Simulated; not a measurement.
## Group exchange: C3H4O + C3H7FO → C2H2O + C4H9FO

Gas-phase species: C3H4O (methoxyacetylene) `C#COC`, singlet; C3H7FO (2-fluoroethyl methyl ether) `COCCF`, singlet; C2H2O (ethynol) `C#CO`, singlet; C4H9FO `CCOCCF`, singlet. The partners trade CH3 for H: O–CH3 and C–H bonds give way to O–H and C–CH3.

Shapes, held fixed at every level: PBE0-D4/def2-TZVP. Flexible molecules stand in one conformer, not always the lowest. Programs: an electronic-structure code. Electronic energies: no zero-point or thermal term.

```tsv
level	kind	ΔE (kJ/mol)	less CCSD(T)/CBS estimate
B3LYP-D4/def2-TZVPP	global hybrid	-45.6	+10.1
BHLYP-D4/def2-TZVPP	global hybrid	-48.8	+6.9
PBE0-D4/def2-TZVPP	global hybrid	-53.5	+2.2
r2SCAN0-D4/def2-TZVPP	global hybrid	-54.4	+1.3
MP2/def2-TZVPP	perturbation theory	-55.6	+0.1
CCSD(T)/def2-SVP	coupled cluster or CI	-51.9	+3.8
CCSD/def2-SVP	coupled cluster or CI	-52.9	+2.8
CCSD(T)/CBS estimate	coupled cluster or CI	-55.7	0.0
```

The highest level, CCSD(T)/CBS estimate, gives ΔE = -55.7 kJ/mol; the levels span -55.7 to -45.6. The column of differences is taken from that level and isn't an error. No measured value is set beside it here. The CBS estimate extrapolates MP2 from def2-TZVPP and def2-QZVPP and adds CCSD(T) − MP2 in the triple-zeta set, cores frozen.

Timing: 31 timed runs behind this (inputs of 5 to 15 atoms) took 0.3 s to 6.7 min of wall time each (median 4.3 s), on 2 to 8 threads of Arm Neoverse V1 or Arm Neoverse V2 (where recorded), plus one NVIDIA H100 GPU for one of the runs. Some hosts and some GPUs were shared, so the times are rough. The program was a development build.
